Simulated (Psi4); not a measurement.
# CH4FSi (SMILES C[SiH]F): U-wB97X/aug-cc-pVDZ

Aim: the vertical electron affinity of CH4FSi at U-wB97X/aug-cc-pVDZ, from 2 runs. 

The results are computed with Psi4 1.11.

### 1 The system as given

CH4FSi: 7 atoms, total charge 0, spin state doublet. SMILES: `C[SiH]F`. The shape is that of a PBE0-D4/def2-TZVP optimisation.

Bond lengths: C1–Si2 1.864 Å, Si2–F3 1.609 Å, C1–H4 1.091 Å, C1–H5 1.093 Å, C1–H6 1.094 Å, Si2–H7 1.494 Å. Angles: C1–Si2–F3 108.7°, C1–Si2–H7 111.7°, F3–Si2–H7 106.7°, Si2–C1–H4 111.5°, Si2–C1–H5 109.9°, Si2–C1–H6 110.0°, H4–C1–H5 108.4°, H4–C1–H6 108.5°, H5–C1–H6 108.5°.

### 2 The energy at U-wB97X/aug-cc-pVDZ

File run.py:

```python
import psi4

psi4.set_memory('1600 MB')
psi4.set_num_threads(1)
psi4.set_output_file('psi4.out', False)

m = psi4.geometry("""
0 2
C     -0.653500     0.389500    -0.298000
Si     0.917400    -0.594100    -0.104100
F      0.640700    -1.812800     0.909600
H     -1.444900    -0.207800    -0.754100
H     -0.470200     1.260900    -0.931700
H     -1.000700     0.738300     0.679600
H      2.011300     0.226000     0.498700
symmetry c1
no_reorient
no_com
""")

psi4.set_options({
    'basis': 'aug-cc-pVDZ',
    'reference': 'uks',
    'puream': True,
    'e_convergence': 1e-09,
    'd_convergence': 1e-08,
    'scf_type': 'pk',
    'dft_radial_points': 99,
    'dft_spherical_points': 590,
    'maxiter': 200,
})

E = psi4.energy('wb97x', molecule=m)
print(f'total energy {E:.8f} hartree = {E * 27.211386:.5f} eV')
```

On the command line:

```
$ python run.py
```

psi4.out:

```text
[...]
  Running in c1 symmetry.
[...]
  Nuclear repulsion =  106.882451970993884
[...]
  Multiplicity = 2
[...]
  Nalpha       = 17
  Nbeta        = 16
[...]
    Number of basis functions: 109
[...]
   @UKS iter   1:  -429.65097262572777   -5.38031e-01   5.63686e-03 DIIS/ADIIS
[...]
   @UKS iter  12:  -429.83020840601222   -3.17186e-11   9.56364e-09 DIIS
[...]
   @S^2 Observed:                7.515073810E-01
[...]
    Orbital Energies [Eh]
    ---------------------
    Alpha Occupied:
       1A    -66.187115     2A    -24.754739     3A    -10.271667
       4A     -5.427863     5A     -3.786409     6A     -3.784964
       7A     -3.781244     8A     -1.312415     9A     -0.849002
      10A     -0.662900    11A     -0.568416    12A     -0.559570
      13A     -0.543095    14A     -0.526256    15A     -0.514821
      16A     -0.436317    17A     -0.305491
    Alpha Virtual:
      18A      0.040236    19A      0.053742    20A      0.056146
      21A      0.061357    22A      0.082844    23A      0.085831
      24A      0.091689    25A      0.126470    26A      0.139355
[...]
  @UKS Final Energy:  -429.83020840601222
   => Energetics <=
    Nuclear Repulsion Energy =            106.8824519709938841
    One-Electron Energy =                -806.4083611225963750
    Two-Electron Energy =                 297.7154006209727868
    DFT Exchange-Correlation Energy =     -28.0196998753825106
    Empirical Dispersion Energy =           0.0000000000000000
    VV10 Nonlocal Energy =                  0.0000000000000000
    Total Energy =                       -429.8302084060122183
[...]
 Multipole Moments:
 ------------------------------------------------------------------------------------
     Multipole            Electronic (a.u.)      Nuclear  (a.u.)        Total (a.u.)
 ------------------------------------------------------------------------------------
 L = 1.  Multiply by 2.5417464519 to convert [e a0] to [Debye]
 Dipole X            :        -26.2916851           26.0487408           -0.2429443
 Dipole Y            :         38.9217544          -38.3202443            0.6015101
 Dipole Z            :         -8.6871385            8.3781008           -0.3090377
 Magnitude           :                                                    0.7185685
[...]
```

On the terminal:

```text
total energy -429.83020841 hartree = -11696.27572 eV
```

Run time: 32 s. Hardware: 1 thread of Intel Xeon 6975P-C (Granite Rapids), shared host; peak memory 0.78 GiB.

### 3 The singlet anion: energy and forces at wB97X/aug-cc-pVDZ

File job.json:

```json
{
  "schema_name": "qcschema_input",
  "schema_version": 1,
  "molecule": {
    "schema_name": "qcschema_molecule",
    "schema_version": 2,
    "symbols": ["C", "Si", "F", "H", "H", "H", "H"],
    "geometry": [-1.23493602, 0.73604833, -0.56313839, 1.73363475, -1.12268629, -0.19672049, 1.21074753, -3.42569552, 1.71889488, -2.73046528, -0.39268509, -1.42504247, -0.88854922, 2.38275567, -1.76065783, -1.89104893, 1.3951848, 1.28425787, 3.80080615, 0.4270781, 0.94240642],
    "molecular_charge": -1,
    "molecular_multiplicity": 1,
    "fix_symmetry": "c1",
    "fix_com": true,
    "fix_orientation": true
  },
  "driver": "gradient",
  "model": {
    "method": "wb97x",
    "basis": "aug-cc-pVDZ"
  },
  "keywords": {
    "puream": true,
    "e_convergence": 1e-09,
    "d_convergence": 1e-08,
    "scf_type": "pk",
    "dft_radial_points": 99,
    "dft_spherical_points": 590,
    "scf_properties": ["DIPOLE", "MAYER_INDICES", "MULLIKEN_CHARGES"]
  }
}
```

On the command line:

```
$ psi4 --qcschema job.json -n 1 --memory 1600MB
```

stdout:

```text
[...]
  Running in c1 symmetry.
[...]
  Nuclear repulsion =  106.882452003914793
[...]
  Multiplicity = 1
[...]
  Nalpha       = 17
  Nbeta        = 17
[...]
    Number of basis functions: 109
[...]
   @RKS iter   1:  -429.59478795920387   -4.81846e-01   6.34112e-03 DIIS/ADIIS
[...]
   @RKS iter  14:  -429.85151049363554   -2.41585e-11   4.97413e-09 DIIS
[...]
  @RKS Final Energy:  -429.85151049363554
   => Energetics <=
    Nuclear Repulsion Energy =            106.8824520039147927
    One-Electron Energy =                -813.5583490656822505
    Two-Electron Energy =                 304.9305999444734994
    DFT Exchange-Correlation Energy =     -28.1062133763415503
    Empirical Dispersion Energy =           0.0000000000000000
    VV10 Nonlocal Energy =                  0.0000000000000000
    Total Energy =                       -429.8515104936355442
[...]
 Multipole Moments:
 ------------------------------------------------------------------------------------
     Multipole            Electronic (a.u.)      Nuclear  (a.u.)        Total (a.u.)
 ------------------------------------------------------------------------------------
 L = 1.  Multiply by 2.5417464519 to convert [e a0] to [Debye]
 Dipole X            :        -28.1085446           26.0487409           -2.0598037
 Dipole Y            :         40.1585289          -38.3202443            1.8382847
 Dipole Z            :         -7.4151119            8.3781007            0.9629888
 Magnitude           :                                                    2.9239407
[...]
  Mulliken Charges: (a.u.)
   Center  Symbol    Alpha    Beta     Spin     Total
       1     C     2.56178  2.56178  0.00000  0.87644
       2    SI     7.20233  7.20233  0.00000 -0.40466
       3     F     4.79089  4.79089  0.00000 -0.58177
       4     H     0.65615  0.65615  0.00000 -0.31230
       5     H     0.69875  0.69875  0.00000 -0.39750
       6     H     0.74591  0.74591  0.00000 -0.49183
       7     H     0.34419  0.34419  0.00000  0.31163
   Total alpha = 17.00000, Total beta = 17.00000, Total charge = -1.00000
  Mayer Bond Indices:
[...]
  -Total Gradient:
     Atom            X                  Y                   Z
    ------   -----------------  -----------------  -----------------
       1        0.011807345209    -0.011490418674    -0.020453609447
       2       -0.039383061712    -0.005038444169     0.094958203154
       3        0.017340923736     0.037983707697    -0.053511481047
       4        0.001028233446     0.003283641640     0.002402293331
       5       -0.002325414674    -0.003141238411     0.003172115578
       6        0.010314042557    -0.006939205061    -0.005925040689
       7        0.001535347820    -0.014496290790    -0.020772325912
[...]
```

The result, in JSON:

```text
{
 "driver": "gradient",
 "model": {
  "method": "wb97x",
  "basis": "aug-cc-pVDZ"
 },
 "success": true,
 "return_result": [0.01180734520942587, -0.01149041867440155, -0.02045360944743615, -0.03938306171239271, -0.005038444168739498, 0.09495820315389006, 0.017340923736306274, 0.03798370769748832, -0.0535114810474783, 0.001028233445559662, 0.003283641640462763, 0.002402293330579522, -0.0023254146741591257, -0.0031412384110063724, 0.0031721155781582883, 0.010314042557183385, -0.006939205061444978, -0.005925040689297084, 0.0015353478204968712, -0.014496290790448813, -0.020772325911738096],
 "properties": {
  "calcinfo_nbasis": 109,
  "calcinfo_nmo": 109,
  "calcinfo_nalpha": 17,
  "calcinfo_nbeta": 17,
  "calcinfo_natom": 7,
  "nuclear_repulsion_energy": 106.88245200391479,
  "return_energy": -429.85151049363554,
  "return_gradient": [0.01180734520942587, -0.01149041867440155, -0.02045360944743615, -0.03938306171239271, -0.005038444168739498, 0.09495820315389006, 0.017340923736306274, 0.03798370769748832, -0.0535114810474783, 0.001028233445559662, 0.003283641640462763, 0.002402293330579522, -0.0023254146741591257, -0.0031412384110063724, 0.0031721155781582883, 0.010314042557183385, -0.006939205061444978, -0.005925040689297084, 0.0015353478204968712, -0.014496290790448813, -0.020772325911738096],
  "scf_one_electron_energy": -813.5583490656823,
  "scf_two_electron_energy": 304.9305999444735,
  "scf_xc_energy": -28.10621337634155,
  "scf_dipole_moment": [-2.0598037142101973, 1.838284660567652, 0.9629887889613489],
  "scf_total_energy": -429.85151049363554,
  "scf_total_gradient": [0.01180734520942587, -0.01149041867440155, -0.02045360944743615, -0.03938306171239271, -0.005038444168739498, 0.09495820315389006, 0.017340923736306274, 0.03798370769748832, -0.0535114810474783, 0.001028233445559662, 0.003283641640462763, 0.002402293330579522, -0.0023254146741591257, -0.0031412384110063724, 0.0031721155781582883, 0.010314042557183385, -0.006939205061444978, -0.005925040689297084, 0.0015353478204968712, -0.014496290790448813, -0.020772325911738096],
  "scf_iterations": 14
 }
}
```

Wall time 42 s (1 thread of Intel Xeon 6975P-C (Granite Rapids), shared host); peak memory 0.78 GiB.

### 4 Summary of results

Level: U-wB97X/aug-cc-pVDZ.

| quantity | value |
| --- | --- |
| doublet CH4FSi: total energy | -429.83021 Eh |
| doublet CH4FSi: dipole moment | 1.83 D |
| doublet CH4FSi: HOMO energy (highest over α and β) | -8.31 eV |
| doublet CH4FSi: LUMO energy (lowest over α and β) | -0.94 eV |
| doublet CH4FSi: ⟨S²⟩ | 0.752 |
| singlet anion: total energy | -429.85151 Eh |
| singlet anion: HOMO energy | -0.85 eV |
| singlet anion: LUMO energy | 4.15 eV |
| singlet anion: HOMO–LUMO gap (to an unbound level, set by the basis) | 5.00 eV |
| singlet anion: largest force on an atom | 5.293 eV/Å |
| vertical electron affinity (to the singlet anion) | 0.580 eV |

What this shows: At fixed nuclei the extra electron is bound by 0.58 eV (55.9 kJ/mol). Mulliken charges (singlet anion) run from -0.58 on F3 to +0.88 on C1; in a basis this large or diffuse they mean little.
